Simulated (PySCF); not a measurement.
PySCF input (HF/def2-TZVPD):

```python
from pyscf import gto, scf, dft

mol = gto.M(
    atom='''
    Si   -0.00000000   -0.00000000   -0.55379891
    O     0.00000000    0.00000000    0.96914808
    ''',
    basis='def2-tzvpd',
    charge=1,
    spin=1,
    symmetry='C2v',
    verbose=4,
)

mf = scf.UHF(mol).density_fit(auxbasis='def2-universal-jkfit')
mf.conv_tol = 1e-9
mf.max_cycle = 100
mf.max_memory = 1500
mf.kernel()
if not mf.converged:
    mf = mf.newton()
    mf.kernel(mf.make_rdm1())
mf.analyze()
```

Output:

```
PySCF version 2.14.0

[INPUT] verbose = 4
[INPUT] num. atoms = 2
[INPUT] num. electrons = 21
[INPUT] charge = 1
[INPUT] spin (= nelec alpha-beta = 2S) = 1
[INPUT] symmetry C2v subgroup None
[INPUT] Mole.unit = angstrom
[INPUT] Symbol           X                Y                Z      unit          X                Y                Z       unit  Magmom
[INPUT]  1 Si     0.000000000000   0.000000000000  -0.553798910000 AA    0.000000000000   0.000000000000  -1.046528267983 Bohr   0.0
[INPUT]  2 O      0.000000000000   0.000000000000   0.969148080000 AA    0.000000000000   0.000000000000   1.831424445348 Bohr   0.0

nuclear repulsion = 38.9165532432879
point group symmetry = Coov, use subgroup C2v
symmetry origin: [ 0.00000000e+00  0.00000000e+00 -8.58966433e-09]
symmetry axis x: [1. 0. 0.]
symmetry axis y: [0. 1. 0.]
symmetry axis z: [0. 0. 1.]
num. orbitals of irrep A1 = 37
num. orbitals of irrep A2 = 8
num. orbitals of irrep B1 = 19
num. orbitals of irrep B2 = 19
number of shells = 29
number of NR pGTOs = 124
number of NR cGTOs = 83
basis = def2-tzvpd
ecp = {}

******** <class 'pyscf.df.df_jk.DFSymAdaptedUHF'> ********
method = DFSymAdaptedUHF
initial guess = minao
damping factor = 0
level_shift factor = 0
DIIS = <class 'pyscf.scf.diis.CDIIS'>
diis_start_cycle = 1
diis_space = 8
diis_damp = 0
SCF conv_tol = 1e-09
SCF conv_tol_grad = None
SCF max_cycles = 100
direct_scf = False
number electrons alpha = 11  beta = 10
Freeze 0 electrons in irreps []
    21 free electrons in irreps A1 A2 B1 B2
Set gradient conv threshold to 3.16228e-05
******** <class 'pyscf.df.df.DF'> ********
auxbasis = def2-universal-jkfit
init E= -363.649419170517
alpha HOMO (A1) = -0.335792577637037  LUMO (B2) = -0.0172384264784382
beta  HOMO (B1) = -0.521433255046256  LUMO (A1) = -0.335792577637037

WARN: HOMO -0.335792577637037 >= LUMO -0.335792577637037

WARN: alpha-A1 HOMO -0.335792577637037 > system LUMO -0.335792577637037

WARN: beta-A1 LUMO -0.335792577637037 < system HOMO -0.335792577637037

cycle= 1 E= -363.285939784027  delta_E= 0.363  |g|= 0.509  |ddm|= 1.01
alpha HOMO (B1) = -0.653027656639118  LUMO (B2) = -0.31567904637581
[...]
beta  HOMO (A1) = -0.784570608906506  LUMO (A1) = -0.304974168586753
  HOMO = -0.772868499946  LUMO = -0.304974168587  gap/eV = 12.73205
Extra cycle  E= -363.459678909829  delta_E= -9.44e-12  |g|= 2.33e-06  |ddm|= 4.08e-06
converged SCF energy = -363.459678909829  <S^2> = 0.799655  2S+1 = 2.0490534
**** SCF Summaries ****
Total Energy =                        -363.459678909829165
Nuclear Repulsion Energy =              38.916553243287879
One-electron Energy =                 -574.566000707230160
Two-electron Energy =                  172.189768554113101
Two-electron Coulomb Energy =          200.515314718344285
DFT Exchange-Correlation Energy =      -28.325546164231184
HOMO-LUMO gap [eV] =                    12.732053267178525
Wave-function symmetry = A1
alpha occupancy for each irrep:     A1   A2   B1   B2
                                     7    0    2    2
beta  occupancy for each irrep:     A1   A2   B1   B2
                                     6    0    2    2
**** MO energy ****
alpha MO #1 (A1 #1), energy= -69.1853396973917 occ= 1
alpha MO #2 (A1 #2), energy= -20.9313615696499 occ= 1
alpha MO #3 (A1 #3), energy= -6.52495169381707 occ= 1
alpha MO #4 (A1 #4), energy= -4.63275389410079 occ= 1
alpha MO #5 (B1 #1), energy= -4.62204964334387 occ= 1
alpha MO #6 (B2 #1), energy= -4.62204964334386 occ= 1
alpha MO #7 (A1 #5), energy= -1.68411320330513 occ= 1
alpha MO #8 (A1 #6), energy= -1.05312874692375 occ= 1
alpha MO #9 (B1 #2), energy= -0.870205029438051 occ= 1
alpha MO #10 (B2 #2), energy= -0.870205029438052 occ= 1
alpha MO #11 (A1 #7), energy= -0.772868499945716 occ= 1
alpha MO #12 (B1 #3), energy= -0.225952465643889 occ= 0
alpha MO #13 (B2 #3), energy= -0.225952465643887 occ= 0
alpha MO #14 (A1 #8), energy= -0.118464968302984 occ= 0
alpha MO #15 (A1 #9), energy= -0.0907650378787013 occ= 0
alpha MO #16 (A1 #10), energy= -0.0300161668468074 occ= 0
alpha MO #17 (A2 #1), energy= -0.0300161668468342 occ= 0
alpha MO #18 (A1 #11), energy= -0.0233379151570181 occ= 0
alpha MO #19 (B1 #4), energy= -0.0185574857944948 occ= 0
alpha MO #20 (B2 #4), energy= -0.018557485794493 occ= 0
alpha MO #21 (B1 #5), energy= 0.00875830081969831 occ= 0
alpha MO #22 (B2 #5), energy= 0.00875830081970008 occ= 0
alpha MO #23 (A1 #12), energy= 0.0525679729707846 occ= 0
alpha MO #24 (A1 #13), energy= 0.120672888490313 occ= 0
alpha MO #25 (B1 #6), energy= 0.158886557885647 occ= 0
alpha MO #26 (B2 #6), energy= 0.158886557885666 occ= 0
alpha MO #27 (A1 #14), energy= 0.162908133132137 occ= 0
alpha MO #28 (A1 #15), energy= 0.200972138532022 occ= 0
alpha MO #29 (A2 #2), energy= 0.20097213853196 occ= 0
alpha MO #30 (B1 #7), energy= 0.268142555688576 occ= 0
alpha MO #31 (B2 #7), energy= 0.268142555688583 occ= 0
alpha MO #32 (A1 #16), energy= 0.272534394364996 occ= 0
alpha MO #33 (A1 #17), energy= 0.328505962173317 occ= 0
alpha MO #34 (A2 #3), energy= 0.328505962173337 occ= 0
alpha MO #35 (B1 #8), energy= 0.419726950707947 occ= 0
alpha MO #36 (B2 #8), energy= 0.419726950707938 occ= 0
alpha MO #37 (A1 #18), energy= 0.505491536853641 occ= 0
alpha MO #38 (A1 #19), energy= 0.525173848716523 occ= 0
alpha MO #39 (B1 #9), energy= 0.65110866866472 occ= 0
alpha MO #40 (B2 #9), energy= 0.651108668664694 occ= 0
alpha MO #41 (A1 #20), energy= 0.71441272029633 occ= 0
alpha MO #42 (A1 #21), energy= 0.853712267502587 occ= 0
alpha MO #43 (B1 #10), energy= 0.901494285740049 occ= 0
alpha MO #44 (B2 #10), energy= 0.901494285740053 occ= 0
alpha MO #45 (B1 #11), energy= 0.947191570400714 occ= 0
alpha MO #46 (B2 #11), energy= 0.947191570400711 occ= 0
alpha MO #47 (A1 #22), energy= 0.962778385775465 occ= 0
alpha MO #48 (A2 #4), energy= 0.962778385775447 occ= 0
alpha MO #49 (A1 #23), energy= 1.01862741865055 occ= 0
alpha MO #50 (A2 #5), energy= 1.01862741865054 occ= 0
alpha MO #51 (A1 #24), energy= 1.05060086225865 occ= 0
alpha MO #52 (B1 #12), energy= 1.11558823471402 occ= 0
alpha MO #53 (B2 #12), energy= 1.11558823471402 occ= 0
alpha MO #54 (A1 #25), energy= 1.35218774825507 occ= 0
alpha MO #55 (B1 #13), energy= 1.40379247405355 occ= 0
alpha MO #56 (B2 #13), energy= 1.40379247405349 occ= 0
alpha MO #57 (A1 #26), energy= 1.55590037982643 occ= 0
alpha MO #58 (A1 #27), energy= 1.72771098366313 occ= 0
alpha MO #59 (A2 #6), energy= 1.72771098366316 occ= 0
alpha MO #60 (B1 #14), energy= 2.04191973484304 occ= 0
alpha MO #61 (B2 #14), energy= 2.04191973484303 occ= 0
alpha MO #62 (A1 #28), energy= 2.26917474913856 occ= 0
alpha MO #63 (B1 #15), energy= 2.87374110904552 occ= 0
alpha MO #64 (B2 #15), energy= 2.8737411090455 occ= 0
alpha MO #65 (A1 #29), energy= 3.05171984263102 occ= 0
alpha MO #66 (A1 #30), energy= 3.79069434722985 occ= 0
alpha MO #67 (B1 #16), energy= 5.27007798914843 occ= 0
alpha MO #68 (B2 #16), energy= 5.27007798914841 occ= 0
alpha MO #69 (A1 #31), energy= 5.29264731761602 occ= 0
alpha MO #70 (A2 #7), energy= 5.29264731761607 occ= 0
alpha MO #71 (B1 #17), energy= 5.36309031340765 occ= 0
alpha MO #72 (B2 #17), energy= 5.36309031340765 occ= 0
alpha MO #73 (A1 #32), energy= 5.50635599180256 occ= 0
alpha MO #74 (B1 #18), energy= 6.35728335501297 occ= 0
alpha MO #75 (B2 #18), energy= 6.35728335501291 occ= 0
alpha MO #76 (A1 #33), energy= 6.57496570812244 occ= 0
alpha MO #77 (A2 #8), energy= 6.5749657081224 occ= 0
alpha MO #78 (B1 #19), energy= 6.7448153420258 occ= 0
alpha MO #79 (B2 #19), energy= 6.7448153420258 occ= 0
alpha MO #80 (A1 #34), energy= 6.74951169094081 occ= 0
alpha MO #81 (A1 #35), energy= 7.02852289407622 occ= 0
alpha MO #82 (A1 #36), energy= 10.9717403238015 occ= 0
alpha MO #83 (A1 #37), energy= 44.7674145533282 occ= 0
beta  MO #1 (A1 #1), energy= -69.1838066802549 occ= 1
beta  MO #2 (A1 #2), energy= -20.8926560926847 occ= 1
beta  MO #3 (A1 #3), energy= -6.52421160263771 occ= 1
beta  MO #4 (B1 #1), energy= -4.62309899310645 occ= 1
beta  MO #5 (B2 #1), energy= -4.62309899310645 occ= 1
beta  MO #6 (A1 #4), energy= -4.61650864096876 occ= 1
beta  MO #7 (A1 #5), energy= -1.54155138526355 occ= 1
beta  MO #8 (B1 #2), energy= -0.81397302951007 occ= 1
beta  MO #9 (B2 #2), energy= -0.813973029510069 occ= 1
beta  MO #10 (A1 #6), energy= -0.784570608906506 occ= 1
beta  MO #11 (A1 #7), energy= -0.304974168586753 occ= 0
beta  MO #12 (B1 #3), energy= -0.216741568839774 occ= 0
beta  MO #13 (B2 #3), energy= -0.216741568839776 occ= 0
beta  MO #14 (A1 #8), energy= -0.102587910111324 occ= 0
beta  MO #15 (A1 #9), energy= -0.0793208246128025 occ= 0
beta  MO #16 (A1 #10), energy= -0.0317069645703132 occ= 0
beta  MO #17 (A2 #1), energy= -0.0317069645703752 occ= 0
beta  MO #18 (B1 #4), energy= -0.0189834325380041 occ= 0
beta  MO #19 (B2 #4), energy= -0.0189834325379978 occ= 0
[...]
```
